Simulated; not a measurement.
Reaction (formal exchange of groups at a P–N bond): `FC(F)=NP` + `CBS` → `PBS` + `CN=C(F)F`

Isolated molecules relaxed with PBE0-D4/def2-TZVP; ΔE leaves out vibrations. CCSD(T)/CBS adds triple-zeta CCSD(T) − MP2 to the extrapolated MP2 energy (def2 sets, frozen cores). DFT in def2-TZVPP. Each species was taken in one conformer, which may not be the lowest.

| level | ΔE (eV) |
| --- | --- |
| B97M-V | 0.29 |
| r2SCAN0-D4 | 0.29 |
| SCS-MP2/def2-TZVPP | 0.33 |
| CCSD(T)/def2-TZVPP | 0.27 |

Q: What does CCSD(T)/CBS give? (An estimate is asked.)

A: the program gave: +0.28 eV. The listed levels differ from it by 0.01, 0.01, 0.05, -0.01 eV.

Largest T1 diagnostic among the species: 0.016.

In def2-TZVPP, CCSD(T) changes the Hartree–Fock value by −0.11 eV (the triples alone add −0.02 eV) and MP2 changes it by −0.06 eV. At CCSD(T), def2-SVP lies −0.16 eV from the extrapolated value and def2-TZVPP −0.01 eV. From BLYP to BHLYP (50 % exact exchange), in def2-TZVPP and without D4, ΔE moves by +0.04 eV.

CCSD(T)/CBS has its own doubt, a few kJ/mol and more with outer-core shells, so smaller differences from it don't rank the levels.

Wall times of runs on species here (7 to 8 atoms): PBE0-D4/def2-TZVPP single point (4 runs), 2.2 to 4.6 s each; PBE0-D4/def2-TZVP vibrational analysis (4 runs), 62 s to 2.1 min each. They ran on 2 threads of Arm Neoverse V1 or Intel Xeon at 2.5 GHz (where recorded). Some hosts were shared, and the program was a development build.
